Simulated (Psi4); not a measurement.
**A workflow on H3O+ (oxonium)**

Aim: a structure relaxation (B3LYP/def2-SVP), then the harmonic vibrations, then the energy (MP2/def2-TZVPP), then the excited states (TDA-B3LYP/def2-SVP) of H3O+ (oxonium). 

The results are computed with Psi4 1.11.

### 1 The structure to begin with

H3O+ has 4 atoms, charge +1, and is taken as a singlet. As SMILES, `[OH3+]`. The coordinates come from a PBE0-D4/def2-TZVP relaxation. The run starts from this shape.

Bond lengths: O1–H2 0.978 Å, O1–H3 0.978 Å, O1–H4 0.978 Å. Angles: H2–O1–H3 113.0°, H2–O1–H4 113.0°, H3–O1–H4 113.0°.

### 2 A structure relaxation at B3LYP/def2-SVP (density fitting) (run 1)

job.inp reads:

```
memory 1600 MB

molecule m {
  1 1
  O
  H 1 0.978205
  H 1 0.978205 2 113.02582
  H 1 0.978188 2 113.01489 3 -129.94022
  units angstrom
}

set globals {
  basis def2-SVP
  geom_maxiter 60
}

result, w = opt("b3lyp", return_wfn=True)
```

Command:

```
$ psi4 -i job.inp -o job.out -n 1
```

job.out, shortened:

```text
[...]
  Running in c1 symmetry.
[...]
  Nuclear repulsion =   13.956305618847713
[...]
  Multiplicity = 1
[...]
  Nalpha       = 5
  Nbeta        = 5
[...]
    Number of basis functions: 29
[...]
   @DF-RKS iter   1:   -76.58107539268144    2.20556e-01   1.46828e-02 ADIIS/DIIS
[...]
   @DF-RKS iter   6:   -76.64350735040850    2.84217e-14   3.82557e-09 DIIS
[...]
    Orbital Energies [Eh]
    ---------------------
    Doubly Occupied:
       1A    -19.574060     2A     -1.433716     3A     -0.937449
       4A     -0.937444     5A     -0.740132
[...]
  @DF-RKS Final Energy:   -76.64350735040850
   => Energetics <=
    Nuclear Repulsion Energy =             13.8587061368838373
    One-Electron Energy =                -128.3038786207215196
    Two-Electron Energy =                  45.4030579322996530
    DFT Exchange-Correlation Energy =      -7.6013927988704708
    Empirical Dispersion Energy =           0.0000000000000000
    VV10 Nonlocal Energy =                  0.0000000000000000
    Total Energy =                        -76.6435073504084983
[...]
 Multipole Moments:
 ------------------------------------------------------------------------------------
     Multipole            Electronic (a.u.)      Nuclear  (a.u.)        Total (a.u.)
 ------------------------------------------------------------------------------------
 L = 1.  Multiply by 2.5417464519 to convert [e a0] to [Debye]
 Dipole X            :         -0.0133082           -0.5480146           -0.5613228
 Dipole Y            :          0.0062186            0.2559459            0.2621645
 Dipole Z            :          0.0041165            0.1693565            0.1734730
 Magnitude           :                                                    0.6433556
[...]
  -Total Gradient:
     Atom            X                  Y                   Z
    ------   -----------------  -----------------  -----------------
       1       -0.000257949193     0.000121213279     0.000079379258
       2        0.000086385032    -0.000042252852    -0.000022035905
       3        0.000085938990    -0.000036085510    -0.000030627557
       4        0.000081170291    -0.000044351787    -0.000030298657
[...]
    Final optimized geometry and variables:
    Molecular point group: c1
    Full point group: C1
    Geometry (in Angstrom), charge = 1, multiplicity = 1:
    O
    H             1    0.985089
    H             1    0.985090      2  113.013571
    H             1    0.985092      2  113.012134      3 -129.929271
    Psi4 run time: 0:00:08.77
[...]
```

Standard output:

```text
Optimizer: Optimization complete!
```

Wall time 10 s (1 thread of AMD EPYC 7B13 (Zen 3), shared host); peak memory 0.3 GiB.

Steps, from the record of the run:

```tsv
step	energy from the first frame kept (eV)	largest force (eV/Å)
0	0.0000	0.3289
1	-0.0034	0.0310
2	-0.0034	0.0152
```

After the run. Bond lengths: O1–H2 0.985 Å, O1–H3 0.985 Å, O1–H4 0.985 Å. Angles: H2–O1–H3 113.0°, H2–O1–H4 113.0°, H3–O1–H4 113.0°.

### 3 Vibrational wavenumbers at B3LYP/def2-SVP (density fitting) (run 2)

calc.dat reads:

```
memory 1.6 GB

molecule molecule1 {
  1 1
  O      0.34440826    -0.10733077    -0.09984746
  H      0.41499142     1.74838406     0.02936823
  H     -0.78009973    -0.69991865    -1.45987957
  H      0.01274053    -0.93839831     1.53254710
  units bohr
  symmetry c1
}

set globals {
  basis                      def2-SVP
  t                          400.0
  rotational_symmetry_number 3
}

frequency("b3lyp")
```

Command:

```
$ psi4 -n 1 calc.dat calc.out
```

calc.out, shortened:

```text
[...]
  Running in c1 symmetry.
[...]
  Nuclear repulsion =   13.858704699963599
[...]
  Multiplicity = 1
[...]
  Nalpha       = 5
  Nbeta        = 5
[...]
    Number of basis functions: 29
[...]
   @DF-RKS iter   1:   -76.58170665861448    2.10977e-01   1.45881e-02 ADIIS/DIIS
[...]
   @DF-RKS iter   7:   -76.64350337020385   -2.25953e-12   6.01859e-09 DIIS
[...]
    Orbital Energies [Eh]
    ---------------------
    Doubly Occupied:
       1A    -19.574200     2A     -1.434442     3A     -0.938124
       4A     -0.938025     5A     -0.740497
[...]
  @DF-RKS Final Energy:   -76.64350337020385
   => Energetics <=
    Nuclear Repulsion Energy =             13.8728462571203348
    One-Electron Energy =                -128.3265231122931027
    Two-Electron Energy =                  45.4125142761433125
    DFT Exchange-Correlation Energy =      -7.6023407911743783
    Empirical Dispersion Energy =           0.0000000000000000
    VV10 Nonlocal Energy =                  0.0000000000000000
    Total Energy =                        -76.6435033702038453
[...]
  -Total Gradient:
     Atom            X                  Y                   Z
    ------   -----------------  -----------------  -----------------
       1       -0.001090392414    -0.000753347646     0.000467653346
       2        0.000096765144    -0.000031492034    -0.000049684034
       3        0.000764523353     0.000258541531     0.000987750543
       4        0.000231317239     0.000519298811    -0.001406407723
[...]
  ==> Harmonic Vibrational Analysis <==
[...]
  Freq [cm^-1]                 744.1519           1607.2810           1607.3302
[...]
  IR activ [km/mol]            505.4414            105.3824            105.3765
[...]
  Freq [cm^-1]                3558.1664           3664.9360           3664.9951
[...]
  IR activ [km/mol]            50.6420             534.7697            534.7884
[...]
  Total E_0, Enthalpy at 0 [K]                                                          -76.60968372 [Eh]
[...]
  Total H, Enthalpy at  400.00 [K]                                                      -76.60432092 [Eh]
[...]
  Total G, Gibbs energy at  400.00 [K]                                                  -76.63554955 [Eh]
[...]
```

Wall time 30 s (1 thread of AMD EPYC 7B13 (Zen 3), shared host); peak memory 0.3 GiB.

### 4 A single-point energy at MP2/def2-TZVPP (density fitting, density fitting for correlation) (run 3)

h3o.xyz reads:

```xyz
4
H3O
O      0.182253    -0.056797    -0.052837
H      0.219604     0.925205     0.015541
H     -0.412811    -0.370381    -0.772535
H      0.006742    -0.496579     0.810989
```

run.py reads:

```python
import psi4

psi4.set_memory(1600000000)
psi4.set_num_threads(1)
psi4.core.set_output_file('psi4.out', False)

with open('h3o.xyz') as f:
    atoms = ''.join(f.readlines()[2:])
m = psi4.geometry('1 1\n' + atoms + 'symmetry c1')

options = {'basis': 'def2-TZVPP', 'num_frozen_docc': 1}
psi4.set_options(options)

energy_value, wavefunction = psi4.energy("mp2", return_wfn=True)
print('E =', round(energy_value, 9))
for k, v in sorted(psi4.core.scalar_variables().items()):
    print(f'{k:45s} {v:18.10f}')
```

Command:

```
$ python run.py
```

psi4.out, shortened:

```text
[...]
  Running in c1 symmetry.
[...]
  Nuclear repulsion =   13.858704697520301
[...]
  Multiplicity = 1
[...]
  Nalpha       = 5
  Nbeta        = 5
[...]
    Number of basis functions: 73
[...]
   @DF-RHF iter   1:   -76.30190713575563    1.59516e-02   3.97580e-03 DIIS/ADIIS
[...]
   @DF-RHF iter   9:   -76.34226823383577   -3.05533e-12   5.89449e-09 DIIS
[...]
    Orbital Energies [Eh]
    ---------------------
    Doubly Occupied:
       1A    -20.998006     2A     -1.791989     3A     -1.128790
       4A     -1.128784     5A     -0.948818
[...]
  @DF-RHF Final Energy:   -76.34226823383577
   => Energetics <=
    Nuclear Repulsion Energy =             13.8587046975203005
    One-Electron Energy =                -128.4091710216602564
    Two-Electron Energy =                  38.2081980903041938
    Total Energy =                        -76.3422682338357674
[...]
 Multipole Moments:
 ------------------------------------------------------------------------------------
     Multipole            Electronic (a.u.)      Nuclear  (a.u.)        Total (a.u.)
 ------------------------------------------------------------------------------------
 L = 1.  Multiply by 2.5417464519 to convert [e a0] to [Debye]
 Dipole X            :         -0.0049424           -0.5779120           -0.5828544
 Dipole Y            :          0.0015435            0.1802062            0.1817497
 Dipole Z            :          0.0014306            0.1674928            0.1689234
 Magnitude           :                                                    0.6334724
[...]
```

On the terminal:

```text
E = -76.59801578
CURRENT CORRELATION ENERGY                         -0.2557475462
CURRENT ENERGY                                    -76.5980157801
CURRENT REFERENCE ENERGY                          -76.3422682338
CUSTOM SCS-MP2 CORRELATION ENERGY                  -0.2548761645
CUSTOM SCS-MP2 TOTAL ENERGY                       -76.5971443984
DD SOLVATION ENERGY                                 0.0000000000
HF KINETIC ENERGY                                  76.1972557822
HF POTENTIAL ENERGY                              -152.5395240160
HF TOTAL ENERGY                                   -76.3422682338
HF VIRIAL RATIO                                     2.0019031191
MP2 CORRELATION ENERGY                             -0.2557475462
MP2 DOUBLES ENERGY                                 -0.2557475462
MP2 OPPOSITE-SPIN CORRELATION ENERGY               -0.1957234413
MP2 SAME-SPIN CORRELATION ENERGY                   -0.0600241049
MP2 SINGLES ENERGY                                 -0.0000000000
MP2 TOTAL ENERGY                                  -76.5980157801
NUCLEAR REPULSION ENERGY                           13.8587046975
ONE-ELECTRON ENERGY                              -128.4091710217
PCM POLARIZATION ENERGY                             0.0000000000
PE ENERGY                                           0.0000000000
SCF ITERATION ENERGY                              -76.3422682338
SCF ITERATIONS                                      9.0000000000
SCF TOTAL ENERGY                                  -76.3422682338
SCS-MP2 CORRELATION ENERGY                         -0.2548761645
SCS-MP2 TOTAL ENERGY                              -76.5971443984
TWO-ELECTRON ENERGY                                38.2081980903
```

Run time: 2 s. Hardware: 1 thread of AMD EPYC 7B13 (Zen 3), shared host; peak memory 0.19 GiB.

(Part 1 of 2 ends here.)
